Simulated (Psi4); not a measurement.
# CAM-B3LYP/def2-SVP run of C4H8 (methylcyclopropane)

What is the vertical singlet–triplet gap of C4H8 (methylcyclopropane) at CAM-B3LYP/def2-SVP? The job is set up through a Python script.

Program for the calculation: Psi4 1.11.

### Step 1. The structure to begin with

C4H8 has 12 atoms, charge 0, and is taken as a singlet. SMILES: `CC1CC1`. The shape is that of a PBE0-D4/def2-TZVP optimisation.

Bond lengths: C1–C2 1.501 Å, C2–C3 1.497 Å, C2–C4 1.497 Å, C3–C4 1.501 Å, C1–H5 1.094 Å, C1–H6 1.094 Å, C1–H7 1.094 Å, C2–H8 1.086 Å, C3–H9 1.083 Å, C3–H10 1.084 Å, C4–H11 1.084 Å, C4–H12 1.083 Å. Some angles: C1–C2–C3 120.0°, C1–C2–C4 120.1°, C3–C2–C4 60.2°, C2–C3–C4 59.9°, C2–C4–C3 59.9°, C1–C2–H8 114.8°, C3–C2–H8 115.5°, C4–C2–H8 115.5°, C2–C1–H5 111.4°, C2–C1–H6 111.4°.

### Step 2. Energy and gradient at CAM-B3LYP/def2-SVP

Input file job.py:

```python
import psi4

psi4.set_memory('1600 MB')
psi4.set_num_threads(1)
psi4.set_output_file('c4h8.out', False)

geom = psi4.geometry("""
0 1
C     -0.930100     1.036200    -0.440400
C     -0.402900    -0.134500     0.337700
C      1.045700    -0.195600     0.710600
C      0.495500    -1.131900    -0.325100
H     -1.829400     0.769600    -1.002800
H     -1.181000     1.872900     0.217600
H     -0.184100     1.390700    -1.157200
H     -1.092100    -0.541300     1.071500
H      1.317400    -0.603500     1.676300
H      1.683100     0.612900     0.371600
H      0.763100    -0.952500    -1.360100
H      0.391900    -2.178100    -0.065700
units angstrom
symmetry c1
no_reorient
no_com
""")

options = {'basis': 'def2-SVP', 'puream': True, 'e_convergence': 1e-09, 'd_convergence': 1e-08, 'scf_type': 'pk', 'dft_radial_points': 99, 'dft_spherical_points': 590}
psi4.set_options(options)

E, wfn = psi4.gradient("cam-b3lyp", molecule=geom, return_wfn=True)
psi4.oeprop(wfn, "DIPOLE", "LOWDIN_CHARGES", "MULLIKEN_CHARGES", title="CAM-B3LYP")
print('gradient / Eh bohr^-1')
print(E.np.round(6))
print(f'energy = {wfn.energy():.10f} Eh')
for k, v in sorted(psi4.core.scalar_variables().items()):
    print(f'{k:45s} {v:18.10f}')
```

On the command line:

```console
$ python job.py
```

c4h8.out:

```text
[...]
  Running in c1 symmetry.
[...]
  Nuclear repulsion =  124.789240527164395
[...]
  Multiplicity = 1
[...]
  Nalpha       = 16
  Nbeta        = 16
[...]
    Number of basis functions: 96
[...]
   @RKS iter   1:  -156.72990407942501   -7.02037e-02   7.16908e-03 DIIS/ADIIS
[...]
   @RKS iter  10:  -156.99647901916543   -2.21121e-11   7.20352e-09 DIIS
[...]
    Orbital Energies [Eh]
    ---------------------
    Doubly Occupied:
       1A    -10.259104     2A    -10.252218     3A    -10.252122
       4A    -10.248418     5A     -0.935571     6A     -0.782112
       7A     -0.665105     8A     -0.634318     9A     -0.562861
      10A     -0.520516    11A     -0.475367    12A     -0.454440
      13A     -0.422676    14A     -0.413223    15A     -0.351037
      16A     -0.340154
[...]
  @RKS Final Energy:  -156.99647901916543
   => Energetics <=
    Nuclear Repulsion Energy =            124.7892405271643952
    One-Electron Energy =                -456.4646712274060292
    Two-Electron Energy =                 192.3062942037610128
    DFT Exchange-Correlation Energy =     -17.6273425226848204
    Empirical Dispersion Energy =           0.0000000000000000
    VV10 Nonlocal Energy =                  0.0000000000000000
    Total Energy =                       -156.9964790191654345
[...]
  -Total Gradient:
     Atom            X                  Y                   Z
    ------   -----------------  -----------------  -----------------
       1       -0.000022309013     0.001171403256    -0.000981176639
       2       -0.002517291113    -0.000603323914     0.001860366382
       3        0.002711501208     0.001700007046     0.002162830485
       4        0.000114741879    -0.002816599613    -0.002641984962
       5        0.004311690404     0.001008272328     0.002699907753
       6        0.001331153964    -0.004095045070    -0.002955660946
       7       -0.003184898850    -0.001915217731     0.003426073193
       8        0.004394369069     0.002163386438    -0.004295922666
       9       -0.001867445121     0.002301143705    -0.006160256200
      10       -0.004266247328    -0.005004465091     0.001736280286
      11       -0.001705701903    -0.000646977712     0.006504448366
      12        0.000699283682     0.006738741315    -0.001355490609
[...]
 Multipole Moments:
 ------------------------------------------------------------------------------------
     Multipole            Electronic (a.u.)      Nuclear  (a.u.)        Total (a.u.)
 ------------------------------------------------------------------------------------
 L = 1.  Multiply by 2.5417464519 to convert [e a0] to [Debye]
 Dipole X            :         -2.1647429            2.1129028           -0.0518401
 Dipole Y            :          4.1469830           -4.1273508            0.0196322
 Dipole Z            :         -2.7265581            2.7363234            0.0097654
 Magnitude           :                                                    0.0562866
[...]
```

On the terminal:

```text
gradient / Eh bohr^-1
[[-2.200e-05  1.171e-03 -9.810e-04]
 [-2.517e-03 -6.030e-04  1.860e-03]
 [ 2.712e-03  1.700e-03  2.163e-03]
 [ 1.150e-04 -2.817e-03 -2.642e-03]
 [ 4.312e-03  1.008e-03  2.700e-03]
 [ 1.331e-03 -4.095e-03 -2.956e-03]
 [-3.185e-03 -1.915e-03  3.426e-03]
 [ 4.394e-03  2.163e-03 -4.296e-03]
 [-1.867e-03  2.301e-03 -6.160e-03]
 [-4.266e-03 -5.004e-03  1.736e-03]
 [-1.706e-03 -6.470e-04  6.504e-03]
 [ 6.990e-04  6.739e-03 -1.355e-03]]
energy = -156.9964790192 Eh
CURRENT ENERGY                                   -156.9964790192
CURRENT REFERENCE ENERGY                         -156.9964790192
DD SOLVATION ENERGY                                 0.0000000000
DFT FUNCTIONAL TOTAL ENERGY                      -156.9964790192
DFT TOTAL ENERGY                                 -156.9964790192
DFT VV10 ENERGY                                     0.0000000000
DFT XC ENERGY                                     -17.6273425227
GRID ELECTRONS ALPHA                               16.0000008055
GRID ELECTRONS BETA                                16.0000008055
GRID ELECTRONS TOTAL                               32.0000016111
NUCLEAR REPULSION ENERGY                          124.7892405272
ONE-ELECTRON ENERGY                              -456.4646712274
PCM POLARIZATION ENERGY                             0.0000000000
PE ENERGY                                           0.0000000000
SCF ITERATION ENERGY                             -156.9964790192
SCF ITERATIONS                                     10.0000000000
SCF TOTAL ENERGY                                 -156.9964790192
TWO-ELECTRON ENERGY                               192.3062942038
XC GRID RADIAL POINTS                              99.0000000000
XC GRID SPHERICAL POINTS                          590.0000000000
XC GRID TOTAL POINTS                           655363.0000000000
```

Run time: 28 s. Hardware: 1 thread of Intel Xeon 6975P-C (Granite Rapids), shared host; peak memory 0.9 GiB.

### Step 3. The triplet at the same level

Input file c4h8.xyz:

```xyz
12
C4H8
C     -0.930100     1.036200    -0.440400
C     -0.402900    -0.134500     0.337700
C      1.045700    -0.195600     0.710600
C      0.495500    -1.131900    -0.325100
H     -1.829400     0.769600    -1.002800
H     -1.181000     1.872900     0.217600
H     -0.184100     1.390700    -1.157200
H     -1.092100    -0.541300     1.071500
H      1.317400    -0.603500     1.676300
H      1.683100     0.612900     0.371600
H      0.763100    -0.952500    -1.360100
H      0.391900    -2.178100    -0.065700
```

Input file run.py:

```python
import psi4

psi4.set_memory(1600000000)
psi4.set_num_threads(1)
psi4.core.set_output_file('output.dat', False)

with open('c4h8.xyz') as f:
    atoms = ''.join(f.readlines()[2:])
geom = psi4.geometry('0 3\n' + atoms + 'symmetry c1')

psi4.set_options({
    'basis': 'def2-SVP',
    'reference': 'uks',
    'puream': True,
    'e_convergence': 1e-09,
    'd_convergence': 1e-08,
    'scf_type': 'pk',
    'dft_radial_points': 99,
    'dft_spherical_points': 590,
    'maxiter': 200,
})

result, w = psi4.gradient('cam-b3lyp', return_wfn=True)
psi4.oeprop(w, 'LOWDIN_CHARGES', 'MULLIKEN_CHARGES', 'DIPOLE')
print('gradient / Eh bohr^-1')
print(result.np.round(6))
print(f'energy = {w.energy():.10f} Eh')
for k, v in sorted(psi4.core.scalar_variables().items()):
    print(f'{k:45s} {v:18.10f}')
```

On the command line:

```console
$ python run.py
```

output.dat:

```text
[...]
  Running in c1 symmetry.
[...]
  Nuclear repulsion =  124.789240527164395
[...]
  Multiplicity = 3
[...]
  Nalpha       = 17
  Nbeta        = 15
[...]
    Number of basis functions: 96
[...]
   @UKS iter   1:  -156.35614890505721    3.03551e-01   7.32908e-03 DIIS/ADIIS
[...]
   @UKS iter  37:  -156.65363941129982    7.97428e-10   8.76402e-09 DIIS
[...]
   @S^2 Observed:                2.007315939E+00
[...]
  @UKS Final Energy:  -156.65363941129982
   => Energetics <=
    Nuclear Repulsion Energy =            124.7892405271643952
    One-Electron Energy =                -455.7729636509800457
    Two-Electron Energy =                 191.9647376564676335
    DFT Exchange-Correlation Energy =     -17.6346539439517933
    Empirical Dispersion Energy =           0.0000000000000000
    VV10 Nonlocal Energy =                  0.0000000000000000
    Total Energy =                       -156.6536394112998209
[...]
  -Total Gradient:
     Atom            X                  Y                   Z
    ------   -----------------  -----------------  -----------------
       1       -0.023274509752     0.033751571304    -0.018177247375
       2        0.220178043712    -0.114335232155    -0.012437723617
       3       -0.144323778211     0.021276224310    -0.018203534342
       4       -0.105219284170     0.085552056707     0.053406607228
       5        0.013273800530     0.001447730568     0.007814465927
       6        0.005106257720    -0.012517633158    -0.007626928787
       7       -0.003216402179    -0.001657381243     0.003209657669
       8        0.005190285062    -0.000855785027    -0.002078576140
       9        0.009445266940     0.000641891601    -0.008494005479
      10        0.005358387379    -0.009281523862     0.003060264786
      11        0.006574860808    -0.007206182697     0.005365801999
      12        0.010905907875     0.003185567022    -0.005839341673
[...]
 Multipole Moments:
 ------------------------------------------------------------------------------------
     Multipole            Electronic (a.u.)      Nuclear  (a.u.)        Total (a.u.)
 ------------------------------------------------------------------------------------
 L = 1.  Multiply by 2.5417464519 to convert [e a0] to [Debye]
 Dipole X            :          0.2181098           -0.4394498           -0.2213400
 Dipole Y            :         -0.8990492            0.9810767            0.0820275
 Dipole Z            :          0.6968330           -0.6536765            0.0431564
 Magnitude           :                                                    0.2399633
[...]
```

Standard output:

```text
gradient / Eh bohr^-1
[[-0.023275  0.033752 -0.018177]
 [ 0.220178 -0.114335 -0.012438]
 [-0.144324  0.021276 -0.018204]
 [-0.105219  0.085552  0.053407]
 [ 0.013274  0.001448  0.007814]
 [ 0.005106 -0.012518 -0.007627]
 [-0.003216 -0.001657  0.00321 ]
 [ 0.00519  -0.000856 -0.002079]
 [ 0.009445  0.000642 -0.008494]
 [ 0.005358 -0.009282  0.00306 ]
 [ 0.006575 -0.007206  0.005366]
 [ 0.010906  0.003186 -0.005839]]
energy = -156.6536394113 Eh
CURRENT ENERGY                                   -156.6536394113
CURRENT REFERENCE ENERGY                         -156.6536394113
DD SOLVATION ENERGY                                 0.0000000000
DFT FUNCTIONAL TOTAL ENERGY                      -156.6536394113
DFT TOTAL ENERGY                                 -156.6536394113
DFT VV10 ENERGY                                     0.0000000000
DFT XC ENERGY                                     -17.6346539440
GRID ELECTRONS ALPHA                               17.0000006922
GRID ELECTRONS BETA                                15.0000008746
GRID ELECTRONS TOTAL                               32.0000015668
NUCLEAR REPULSION ENERGY                          124.7892405272
ONE-ELECTRON ENERGY                              -455.7729636510
PCM POLARIZATION ENERGY                             0.0000000000
PE ENERGY                                           0.0000000000
SCF ITERATION ENERGY                             -156.6536394113
SCF ITERATIONS                                     37.0000000000
SCF TOTAL ENERGY                                 -156.6536394113
TWO-ELECTRON ENERGY                               191.9647376565
XC GRID RADIAL POINTS                              99.0000000000
XC GRID SPHERICAL POINTS                          590.0000000000
XC GRID TOTAL POINTS                           655364.0000000000
```

Wall time 1.7 min (1 thread of Intel Xeon 6975P-C (Granite Rapids), shared host); peak memory 0.91 GiB.

### Step 4. What came out

At CAM-B3LYP/def2-SVP:

```
                                        quantity          value
                           singlet: total energy  -156.99648 Eh
                          singlet: dipole moment         0.14 D
                            singlet: HOMO energy       -9.26 eV
                            singlet: LUMO energy        3.00 eV
                          singlet: HOMO–LUMO gap       12.26 eV
               singlet: largest force on an atom     0.355 eV/Å
                           triplet: total energy  -156.65364 Eh
                          triplet: dipole moment         0.61 D
     triplet: HOMO energy (highest over α and β)       -0.02 eV
                                   triplet: ⟨S²⟩          2.007
               triplet: largest force on an atom    12.774 eV/Å
vertical energy of the triplet above the singlet       9.329 eV
```

What this shows: At this shape the triplet lies 9.33 eV (215 kcal/mol) above the singlet. The largest force (singlet) is 0.36 eV/Å: the shape isn't a stationary point for this species at this level. Mulliken charges (triplet) run from -0.15 on C2 to +0.09 on C1; they depend strongly on the basis.
